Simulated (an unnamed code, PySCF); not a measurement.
Pair of molecules: C2H2 (SMILES C#C) (first 4 atoms) with C2H2 (SMILES C#C); geometry from B3LYP-D3(BJ)/def2-TZVP, rigid monomers moved along the line of their centres of mass till H4···C6 is 2.45 Å.
(charge 0, multiplicity 1):
```xyz
8

C      0.027    -0.064    -1.162
C     -0.018     0.009     0.033
H      0.067    -0.128    -2.222
H     -0.056     0.071     1.096
C     -0.357     0.506     3.534
C      0.347    -0.459     3.449
H     -0.982     1.363     3.612
H      0.972    -1.316     3.374
```

Quantity: the interaction energy.

Counterpoise-corrected where a basis set is named; no monomer relaxation.

Cores are frozen in the correlated methods. CBS(a, b) extrapolates the correlation energy as X⁻³ and adds the Hartree–Fock energy of set b.

Codes used: the unnamed code with Gaussian orbitals; PySCF for the dispersion terms. Each number belongs to the level named beside it.

Costs are ratios of core time to PBE/def2-TZVPPD (roughly 4 s), for whole runs (searches for the state included, and forces where a run took them) on one shared machine, so rough; each difference counts from -4.3 kJ/mol (MP2/CBS(aug-cc-pVDZ, aug-cc-pVTZ) + ΔCCSD(T)/aug-cc-pVDZ, a level with limits of its own).

| level | basis functions | cost | difference (kJ/mol) |
|---|---|---|---|
| PBE/def2-TZVPPD | 216 | ×1 | 1.5 |
| PBE-D3(BJ)/def2-TZVPPD | 216 | ×1 | -1.9 |
| MP2/aug-cc-pVTZ | 276 | ×1 | -0.4 |
| PBE0/def2-TZVPPD | 216 | ×2 | 1.4 |
| PBE0-D3(BJ)/def2-TZVPPD | 216 | ×2 | -1.8 |
| r2SCAN/def2-TZVPPD | 216 | ×2 | 1.1 |
| r2SCAN-D3(BJ)/def2-TZVPPD | 216 | ×2 | -0.2 |
| B3LYP/def2-TZVPPD | 216 | ×2 | 4.4 |
| B3LYP-D3(BJ)/def2-TZVPPD | 216 | ×2 | -0.9 |
| wB97X-V/def2-TZVPPD | 216 | ×3 | 0.2 |
| wB97M-V/def2-TZVPPD | 216 | ×3 | 0.1 |
| CCSD(T)/aug-cc-pVDZ | 128 | ×7 | 2.5 |
